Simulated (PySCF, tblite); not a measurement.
**Complex of bromine monofluoride and carbon dioxide**

A gas-phase complex of bromine monofluoride and carbon dioxide; neutral, singlet. The structure comes from a short search (6 tight-binding starts) and was relaxed by PBE0-D3(BJ)/def2-SVPD; another way of binding may lie lower. Frequencies by PBE0-D3(BJ)/def2-SVPD show no clear imaginary mode.

```json
{"part": "1", "name": "bromine monofluoride", "SMILES": "FBr", "atoms": "1–2", "charge": "0", "multiplicity": "1"}
{"part": "2", "name": "carbon dioxide", "SMILES": "O=C=O", "atoms": "3–5", "charge": "0", "multiplicity": "1"}
```

Coordinates in Å:
```
Br1     0.697   -0.541    0.215
F2     -0.875    0.245   -0.077
O3      3.383   -4.104   -0.024
C4      3.207   -3.001    0.274
O5      3.036   -1.890    0.576
```

```csv
contact,kind (by geometry),distance (Å),angle (°)
F2–Br1···O5,halogen bond,2.724,176
```

Interaction energies are complex less parts, with the parts frozen as they stand in it; counterpoise-corrected, in kcal/mol (PySCF).

Task: Give the interaction energy at each level run.

Result: 
| level | interaction | superposition error removed |
| --- | --- | --- |
| wB97M-D3(BJ)/def2-TZVPD | -2.15 | -0.13 |
| PBE0-D3(BJ)/def2-TZVPD | -2.58 | -0.15 |
| RI-MP2/aug-cc-pVTZ | -2.53 | -1.01 |

Task: What holds them together? Decompose the wB97M-D3(BJ)/def2-TZVPD energy: frozen parts, their antisymmetrised product, then relaxation.

Result: electrostatic -4.7, Pauli repulsion +6.2, orbital relaxation -3.0, dispersion correction -0.8 kcal/mol, which sum to the value before the counterpoise correction; the Pauli term holds the exchange-correlation of the frozen density too. Of the attraction, 55 % is electrostatic, 35 % is orbital relaxation, 10 % is dispersion correction.

The parts were also relaxed and run alone, at the levels used for the complex: shieldings by PBE0/pcSseg-2.

Task: How do these values change when the complex forms?

Result: 
| property | alone | in the complex | change |
| --- | --- | --- | --- |
| F2–Br1 bond (Å) | 1.776 | 1.781 | +0.005 |
| shielding of Br1 (ppm) | -1239.9 | -896.0 | +343.9 |
| shielding of O5 (ppm) | 212.7 | 222.6 | +9.9 |
| shielding of F2 (ppm) | 807.7 | 728.8 | -78.9 |

Task: What are the binding energy from relaxed parts (wB97M-D3(BJ)/def2-TZVPD), and ΔH and ΔG of association at 298.15 K and 1 atm?

Result: -2.05 kcal/mol, -1.62 with zero-point energy; ΔH -1.4 and ΔG +5.3 kcal/mol, from harmonic vibrations by PBE0-D3(BJ)/def2-SVPD with low modes damped.

Shieldings and excitations lack spin-orbit coupling, which matters at and next to atoms heavier than Zn.

Run times (inputs of 5 atoms), on one thread of Arm Neoverse V1: PBE0/pcSseg-2 NMR shielding in PySCF, 24 s. The hosts were shared with other jobs.
